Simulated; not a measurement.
**Scan of H₂Cl⁺, singlet**

Starting geometry (PBE0/def2-TZVP stationary point for this spin, not checked as a minimum):

```xyz
3

Cl    0.0000   -0.0478    0.0000
H     0.0000    0.8411   -0.9627
H     0.0000    0.8411    0.9627
```

From there H2 moves along the line of the two atoms named below, all else staying in place; atoms are numbered as listed. Energies are in eV, counted from the starting geometry at the same level.

Basis 6-31G. Only valence electrons are correlated (noble-gas cores frozen). Prefix R: restricted or restricted open-shell reference; prefix U: unrestricted. Active spaces: valence = (8e, 6o) chosen from the atoms' valence shells.

Unrestricted rows (U) aren't spin-pure: their determinants' ⟨S²⟩ exceeds S(S+1) by up to 1.00, so they mix in states of higher spin. Runs in a small pair space aren't shown, since their orbitals change along the scan. A value is left out where its run failed or describes another state than the reference as far as symmetry and spin tell, or, spin-broken singlets apart, can't be checked.

Full CI is exact within this basis and frozen core; it isn't the basis-set limit. The frozen core follows each run's orbitals, which can shift R against U totals by a few meV.

```
distance Cl1-H2 (Å)  full CI  unpaired electrons (full CI)  error UCCSDT  error UCCSDT(Q)  error RCCSDTQ  error CASSCF (valence space)  error MRCISD (valence space)  error MRCISD+Q(relaxed) (valence space)
              1.022    2.400                          0.01        -0.001            0.000          0.000                        -0.036                        -0.001                                    0.001
              1.198    0.326                          0.01         0.000            0.000          0.000                        -0.009                        -0.001                                    0.000
              1.310    0.000                          0.01         0.000            0.000          0.000                         0.000                         0.000                                    0.000
              1.448    0.073                          0.02         0.000            0.000          0.000                         0.005                         0.001                                    0.000
              1.561    0.317                          0.03         0.000            0.000          0.000                         0.007                         0.001                                    0.000
              1.782    0.947                          0.05         0.000            0.000          0.000                         0.010                         0.002                                   -0.001
              2.147    1.964                          0.12             –                –          0.000                         0.012                         0.005                                   -0.001
              2.480    2.702                          0.25        -0.002           -0.005          0.000                         0.004                         0.009                                    0.000
              2.891    3.329                          0.54        0.000*          -0.006*          0.000                        -0.031                         0.015                                    0.001
              3.455    3.746                          1.32        0.002*          -0.003*         0.000*                        -0.106                         0.008                                    0.001
              4.546    3.878                          1.99         0.000            0.000              –                        -0.147                        -0.006                                   -0.001
```

An asterisk marks runs whose energy the program itself flagged as in doubt.

Unpaired electrons are Σ n²(2−n)² over natural occupations. Errors are those of relative energies. In total energy the starting point itself misses full CI by: UCCSDT 0.001, UCCSDT(Q) 0.000, RCCSDTQ 0.000, CASSCF (valence space) 0.782, MRCISD (valence space) 0.017, MRCISD+Q(relaxed) (valence space) 0.004 eV.

Spread of the error over the points with a reference, to 4.546 Å (largest less smallest): RCCSDTQ 0.000 (10 of 11 points), MRCISD+Q(relaxed) (valence space) 0.002, UCCSDT 0.004 (10 of 11 points), UCCSDT(Q) 0.006 (10 of 11 points), MRCISD (valence space) 0.021, CASSCF (valence space) 0.158 eV.

MRCISD+Q(relaxed) (valence space) stays parallel to the reference within 0.002 eV over the points shown.

Time and hardware: 262 timed runs behind this (inputs of 3 atoms; 1 unconverged or failed) lasted 0.09 to 19 s of wall time each (median 0.38 s), on one thread of Intel Xeon Platinum 8581C. Of these: PBE/6-31G (11 runs), 0.18 to 3.5 s each; PBE0/6-31G (16 runs), 0.18 to 2.8 s each; CCSD(T)/6-31G (16 runs), 0.15 to 1.5 s each; CCSDT(Q)/6-31G (16 runs), 0.33 to 3.3 s each; CCSDTQ/6-31G (16 runs), 0.94 to 19 s each. Launch command: `dft run in.yaml --threads 1 --pin off --events-out ev --progress --plain --max-ram 2393MiB`. Each time covers all that its run computed. The hosts were shared with other jobs. The program was a development build.
